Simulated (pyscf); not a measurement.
Two of the elementary routes open to `[CH3][Cl]` + `[H]` [doublet] in the gas phase (doublet surface):
A. `[CH2][Cl]` [doublet] + `[H][H]` (C–H broken; H–H formed)
B. `[CH4]` + `[Cl]` [doublet] (C–Cl broken; C–H formed)

Optimised with ωB97X-D3(BJ)/def2-SVP in PySCF.

Question: Rank the routes by free-energy barrier at 900 K, lowest first, for ωB97M-D3(BJ)/def2-TZVP energies (ideal gas, 1 atm, RRHO with modes under 100 cm⁻¹ raised to 100, one conformer, R ln 2 for chiral ones without a mode under 150 cm⁻¹).

Answer: A (28.0 kcal/mol), B (39.3 kcal/mol)

Route A is the fastest of these, ahead of the next by 11.3 kcal/mol. The most stable products are those of B (ΔG = -18.8 kcal/mol), whose barrier is 11.3 kcal/mol higher: between these two routes, the kinetic and the thermodynamic product differ. At 298 K A is still the fastest. Only these routes are compared, without the competing Cl abstraction that gives CH₃ + HCl; each barrier is that of the saddle found, and lower ones may exist. Left out: orbital degeneracy and the spin-orbit lowering of Cl.
